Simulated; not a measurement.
Molecule: C₃H₇O (charge 0, doublet). SMILES: C[C](C)O
Geometry from a B3LYP-D3(BJ)/def2-TZVP optimisation:
```
C
O 1 1.3812
H 2 0.9638 1 109.39
C 1 1.4846 2 112.25 3 -175.41
H 4 1.0905 1 110.72 2 -167.72
H 4 1.0913 5 108.66 1 -121.87
H 4 1.1024 5 107.54 6 -115.68
C 1 1.4890 2 116.84 3 -28.61
H 8 1.0904 1 110.83 2 170.65
H 8 1.0950 9 107.59 1 122.31
H 8 1.1033 9 107.43 10 115.06
```
Charge 0, spin multiplicity 2.

Wanted: enthalpy of formation at 298 K, in kcal/mol. Set-up: UHF or UKS for open shells; no dispersion term unless named; no spin-orbit coupling; valence correlation only; non-relativistic. CBS marks a two-point X^-3 extrapolation of the correlation energy; Hartree-Fock from the larger set. [CCSD(T)-MP2]/basis is that difference in the basis named. Ab initio and DFT rows: single points at B3LYP-D3(BJ) geometries, with unscaled harmonic terms from B3LYP/6-31G* at its own minima, enthalpies of formation by atomisation with measured atoms.

```csv
species,coefficient,"E at HF/STO-3G, Eh","E at PBE/def2-TZVPD, Eh","H(298 K) - E, kcal/mol"
C[C](C)O,+1,-190.08802,-193.53410,63.50
C atom,-3,-37.19839,-37.79605,-
H atom,-7,-0.46658,-0.49962,-
O atom,-1,-73.80415,-75.01069,-
```

The atoms take no thermal term, since their enthalpies of formation at 0 K are used: the result is the sum of coefficient times E, plus the molecule's thermal term, plus number times (enthalpy of formation minus H(298) - H(0)) over the atoms. Measured values of the atoms (G2/97 table in ASE), kcal/mol:

```csv
atom,number,enthalpy of formation of the gas at 0 K,H(298) - H(0) of the element's standard state
C,3,169.98,0.25
H,7,51.63,1.01
O,1,58.99,1.04
```

Coupled cluster is a level with limits of its own, used here on species with T1 under 0.025 (0.045 for open shells) and stable references: RI-MP2/CBS(cc-pVTZ,cc-pVQZ)+[CCSD(T)-MP2]/cc-pVDZ. Value to compare with, RI-MP2/CBS(cc-pVTZ,cc-pVQZ)+[CCSD(T)-MP2]/cc-pVDZ: -23.6 kcal/mol. 1 Eh = 627.5095 kcal/mol.

Task: Compute it at each level from the table, and compare with RI-MP2/CBS(cc-pVTZ,cc-pVQZ)+[CCSD(T)-MP2]/cc-pVDZ.

Result: 
- HF/STO-3G: the sum of coefficient times E is -1.42264 Eh, or -892.72 kcal/mol; the thermal terms add 63.50; the atoms' measured terms add 921.48. Result: 92.3 kcal/mol. Its difference against RI-MP2/CBS(cc-pVTZ,cc-pVQZ)+[CCSD(T)-MP2]/cc-pVDZ is 115.9 kcal/mol.
- PBE/def2-TZVPD: the sum of coefficient times E is -1.63792 Eh, or -1027.81 kcal/mol; the thermal terms add 63.50; the atoms' measured terms add 921.48. Result: -42.8 kcal/mol. Its difference against RI-MP2/CBS(cc-pVTZ,cc-pVQZ)+[CCSD(T)-MP2]/cc-pVDZ is -19.2 kcal/mol.
